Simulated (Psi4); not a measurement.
**C2H4Si (Si(CCH)H3): wB97X/def2-SVPD**

Aim: the energy change on altering one bond length of C2H4Si (Si(CCH)H3) at wB97X/def2-SVPD, from 2 runs. 

Program for the calculation: Psi4 1.11.

2 further runs of the same task are left out: 1 that didn't finish, 1 set aside as unsound or not needed.

### Step 1. Starting point

C2H4Si: 7 atoms, total charge 0, spin state singlet. SMILES: `[H][Si]([H])([H])C#C`. Geometry: relaxed at GFN2-xTB.

Bond lengths: Si1–C2 1.848 Å, C2–C3 1.202 Å, C3–H4 1.052 Å, Si1–H5 1.465 Å, Si1–H6 1.464 Å, Si1–H7 1.465 Å. Angles: Si1–C2–C3 179.3°, C2–Si1–H5 108.0°, C2–Si1–H6 108.2°, C2–Si1–H7 108.1°, C2–C3–H4 179.9°, H5–Si1–H6 110.8°, H5–Si1–H7 110.8°, H6–Si1–H7 110.8°.

### Step 2. The energy at wB97X/def2-SVPD

File job.py:

```python
import psi4

psi4.set_memory('1600 MB')
psi4.set_num_threads(1)
psi4.set_output_file('psi4.out', False)

mol = psi4.geometry("""
0 1
Si    -0.001310     0.003080    -1.091050
C     -0.008950     0.001360     0.757280
C      0.000000    -0.004760     1.959370
H      0.006250    -0.009300     3.011790
H      1.393830     0.007600    -1.537640
H     -0.698780     1.206490    -1.549220
H     -0.691030    -1.204480    -1.550540
units angstrom
symmetry c1
""")

psi4.set_options({
    'basis': 'def2-SVPD',
    'puream': True,
    'e_convergence': 1e-09,
    'd_convergence': 1e-08,
    'scf_type': 'pk',
    'dft_radial_points': 99,
    'dft_spherical_points': 590,
})

e = psi4.energy('wb97x')
print(f'total energy {e:.8f} hartree = {e * 27.211386:.5f} eV')
```

Run with:

```
python job.py
```

psi4.out:

```text
[...]
  Running in c1 symmetry.
[...]
  Nuclear repulsion =   82.929912490938520
[...]
  Multiplicity = 1
[...]
  Nalpha       = 15
  Nbeta        = 15
[...]
    Number of basis functions: 96
[...]
   @RKS iter   1:  -367.77605158261309   -8.01872e-01   3.78848e-03 DIIS/ADIIS
[...]
   @RKS iter  10:  -367.85829111490227   -3.24007e-12   2.91051e-09 DIIS
[...]
    Orbital Energies [Eh]
    ---------------------
    Doubly Occupied:
       1A    -66.132293     2A    -10.282208     3A    -10.266921
       4A     -5.398716     5A     -3.759044     6A     -3.757561
       7A     -3.757559     8A     -0.873569     9A     -0.706908
      10A     -0.643993    11A     -0.507445    12A     -0.473529
      13A     -0.473500    14A     -0.393700    15A     -0.393651
[...]
  @RKS Final Energy:  -367.85829111490227
   => Energetics <=
    Nuclear Repulsion Energy =             82.9299124909385199
    One-Electron Energy =                -669.7177242436705455
    Two-Electron Energy =                 243.0325450111205328
    DFT Exchange-Correlation Energy =     -24.1030243732906690
    Empirical Dispersion Energy =           0.0000000000000000
    VV10 Nonlocal Energy =                  0.0000000000000000
    Total Energy =                       -367.8582911149022152
[...]
 Multipole Moments:
 ------------------------------------------------------------------------------------
     Multipole            Electronic (a.u.)      Nuclear  (a.u.)        Total (a.u.)
 ------------------------------------------------------------------------------------
 L = 1.  Multiply by 2.5417464519 to convert [e a0] to [Debye]
 Dipole X            :         -0.0141493            0.0186028            0.0044535
 Dipole Y            :          0.0010858           -0.0027185           -0.0016327
 Dipole Z            :          1.6349736           -1.5771907            0.0577829
 Magnitude           :                                                    0.0579772
[...]
```

The script printed:

```text
Memory set to   1.490 GiB by Python driver.
  Threads set to 1 by Python driver.
total energy -367.85829111 hartree = -10009.93395 eV
```

Wall time 13 s (1 thread of Intel Xeon 6975P-C (Granite Rapids), shared host); peak memory 0.95 GiB.

### Step 3. The distorted shape

File input.dat:

```
memory 1.6 GB

molecule geom {
  Si    -0.419808     0.001724    -0.957087
  C     -0.427448     0.000004     0.891243
  C     -0.418498    -0.006116     2.093333
  H     -0.412248    -0.010656     3.145753
  H      1.393830     0.007600    -1.537640
  H     -1.117278     1.205134    -1.415257
  H     -1.109528    -1.205836    -1.416577
  units angstrom
  symmetry c1
}

set {
  basis                def2-SVPD
  puream               true
  e_convergence        1e-09
  d_convergence        1e-08
  scf_type             pk
  dft_radial_points    99
  dft_spherical_points 590
}

result, w = energy("wb97x", return_wfn=True)
oeprop(w, "QUADRUPOLE", "WIBERG_LOWDIN_INDICES", "MULLIKEN_CHARGES", title="WB97X")
```

Run with:

```
psi4 input.dat output.dat -n 1
```

output.dat:

```text
[...]
  Running in c1 symmetry.
[...]
  Nuclear repulsion =   81.502679379850335
[...]
  Multiplicity = 1
[...]
  Nalpha       = 15
  Nbeta        = 15
[...]
    Number of basis functions: 96
[...]
   @RKS iter   1:  -367.73410286237583   -8.85862e-01   3.88374e-03 DIIS/ADIIS
[...]
   @RKS iter  11:  -367.82386940296374   -1.14255e-11   3.73291e-09 DIIS
[...]
    Orbital Energies [Eh]
    ---------------------
    Doubly Occupied:
       1A    -66.160482     2A    -10.287939     3A    -10.272802
       4A     -5.421235     5A     -3.781718     6A     -3.780881
       7A     -3.779911     8A     -0.878524     9A     -0.704895
      10A     -0.644808    11A     -0.510425    12A     -0.480470
      13A     -0.438133    14A     -0.398777    15A     -0.386641
[...]
  @RKS Final Energy:  -367.82386940296374
   => Energetics <=
    Nuclear Repulsion Energy =             81.5026793798503348
    One-Electron Energy =                -666.6209649664865537
    Two-Electron Energy =                 241.3317418745849636
    DFT Exchange-Correlation Energy =     -24.0373256909124322
    Empirical Dispersion Energy =           0.0000000000000000
    VV10 Nonlocal Energy =                  0.0000000000000000
    Total Energy =                       -367.8238694029637372
[...]
 Multipole Moments:
 ------------------------------------------------------------------------------------
     Multipole            Electronic (a.u.)      Nuclear  (a.u.)        Total (a.u.)
 ------------------------------------------------------------------------------------
 L = 1.  Multiply by 2.5417464519 to convert [e a0] to [Debye]
 Dipole X            :         -0.6053756            0.3825291           -0.2228466
 Dipole Y            :         -0.0010139           -0.0015393           -0.0025532
 Dipole Z            :          1.8805430           -1.6936851            0.1868580
 Magnitude           :                                                    0.2908316
 L = 2.  Multiply by 1.3450342976 to convert [e a0^2] to [Debye ang]
 Quadrupole XX       :        -36.4779634           15.1699422          -21.3080212
 Quadrupole XY       :         -0.0206935            0.0178869           -0.0028066
[...]
  Mulliken Charges: (a.u.)
   Center  Symbol    Alpha    Beta     Spin     Total
       1    SI     7.17125  7.17125  0.00000 -0.34249
       2     C     2.48043  2.48043  0.00000  1.03915
       3     C     3.38842  3.38842  0.00000 -0.77685
       4     H     0.58919  0.58919  0.00000 -0.17839
       5     H     0.49179  0.49179  0.00000  0.01641
       6     H     0.43940  0.43940  0.00000  0.12119
       7     H     0.43951  0.43951  0.00000  0.12098
   Total alpha = 15.00000, Total beta = 15.00000, Total charge = -0.00000
  Wiberg Bond Indices using Orthogonal Lowdin Orbitals:
[...]
```

Wall time 14 s (1 thread of Intel Xeon 6975P-C (Granite Rapids), shared host); peak memory 0.95 GiB.

### Step 4. What came out

Level: wB97X/def2-SVPD.

| quantity | value |
| --- | --- |
| first shape: total energy | -367.85829 Eh |
| first shape: dipole moment | 0.15 D |
| first shape: HOMO energy | -10.71 eV |
| first shape: LUMO energy | 2.18 eV |
| first shape: HOMO–LUMO gap | 12.89 eV |
| distorted shape: total energy | -367.82387 Eh |
| distorted shape: dipole moment | 0.74 D |
| distorted shape: HOMO energy | -10.52 eV |
| distorted shape: LUMO energy | 1.22 eV |
| distorted shape: HOMO–LUMO gap | 11.74 eV |
| energy change with the Si1–H5 bond stretched from 1.465 to 1.904 Å | 0.937 eV |

In words: With the Si1–H5 bond stretched from 1.465 to 1.904 Å the energy rises by 0.94 eV (21.6 kcal/mol). The first shape isn't relaxed at this level, so the change isn't measured from a minimum. Mulliken charges (distorted shape) run from -0.78 on C3 to +1.04 on C2; in a basis this large or diffuse they mean little.
